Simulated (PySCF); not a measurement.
Molecule: butylamine (CCCCN, C$_{4}$H$_{11}$N).

Cartesian coordinates in Å; atom numbers follow the order of the lines, from 1:
```xyz
16

C     2.3704   -0.2146    0.0497
C     0.9325   -0.6985   -0.0512
C    -0.0855    0.3358    0.4061
C    -1.5270   -0.1272    0.2793
N    -2.4434    0.8811    0.7753
H     2.6281    0.0564    1.0861
H     3.0837   -0.9851   -0.2803
H     2.5352    0.6799   -0.5725
H     0.8088   -1.6175    0.5490
H     0.7132   -0.9920   -1.0933
H     0.0979    0.6165    1.4574
H     0.0487    1.2640   -0.1815
H    -1.7094   -0.4343   -0.7749
H    -1.6606   -1.0416    0.8843
H    -2.3850    1.7188    0.1977
H    -3.4056    0.5577    0.7035
```

Geometry PBE0-D3(BJ)/def2-SVP throughout; GIAO in PySCF 2.14, gas phase, one conformer, non-relativistic; equivalent atoms averaged; basis pcSseg-1.

(1) How do the shifts δ (against TMS, NH3 at the same level) depend on the functional? (a selection of nuclei; ppm; last column core-seconds on shared hosts with different chips, so compare them loosely; the GGAs took longer than the global hybrids here, which isn't the general rule, and the cause wasn't traced)

(2) Which nucleus among those listed moves most, in ppm?

Answers

(1) 
```
functional                    kind    C4    C3    C2    C1    N5  H11/H12  H6/H7/H8  H9/H10  H15/H16  core-s
        HF            Hartree–Fock  42.0  34.9  21.4  16.3  28.5     1.14      1.06    0.94     0.34     8.7
       LDA                     LDA  50.5  42.1  24.3  15.5  45.3     1.34      1.02    1.23     0.18      23
       PBE                     GGA  50.3  41.2  25.7  17.1  43.8     1.30      1.03    1.21     0.17      30
      BLYP                     GGA  52.1  43.1  27.2  17.9  47.0     1.33      1.06    1.24     0.22      30
      BP86                     GGA  50.1  40.8  25.5  17.2  41.5     1.30      1.04    1.20     0.17      30
      OPBE                     GGA  47.4  37.7  24.6  17.0  39.2     1.26      1.00    1.18     0.15      29
       KT2                     GGA  49.5  40.2  25.2  17.0  41.4     1.26      1.04    1.20     0.21      31
       KT3                     GGA  49.3  39.7  26.1  17.6  42.2     1.26      1.04    1.20     0.23      29
     B97-D                     GGA  49.9  40.5  26.1  17.8  41.6     1.31      1.06    1.22     0.23      29
     B3LYP           global hybrid  49.5  40.9  25.5  17.3  41.7     1.28      1.05    1.15     0.23      23
      PBE0           global hybrid  47.4  38.7  23.9  16.6  37.9     1.24      1.02    1.11     0.19      11
  mPW1PW91           global hybrid  47.3  38.5  23.9  16.8  37.3     1.23      1.02    1.10     0.19      23
      WP04           global hybrid  48.8  38.4  26.1  18.1  35.0     1.20      0.98    1.06     0.33      11
     B97-2           global hybrid  47.3  38.5  24.3  17.1  37.1     1.24      1.03    1.12     0.21      11
 BHandHLYP           global hybrid  46.4  38.6  23.7  16.8  36.5     1.22      1.05    1.06     0.28      11
 CAM-B3LYP  range-separated hybrid  47.8  39.8  24.1  16.5  39.6     1.27      1.04    1.10     0.23      15
   wB97X-D  range-separated hybrid  46.7  38.0  23.3  16.7  34.7     1.22      1.02    1.06     0.20      14
   LC-wPBE  range-separated hybrid  44.4  35.9  21.5  15.6  31.8     1.21      0.99    1.01     0.16      21
```

(2) N5 (amine nitrogen): from 28.5 ppm with HF to 47.0 ppm with BLYP. The smallest spread is 0.09 ppm, at H6/H7/H8. Proton shifts span only some 12 ppm, so a few tenths of a ppm matter as much there as several ppm in carbon.

Hardware used for the timed runs behind this: one thread of Arm Neoverse V1 (where recorded). Some machines were shared with other jobs.
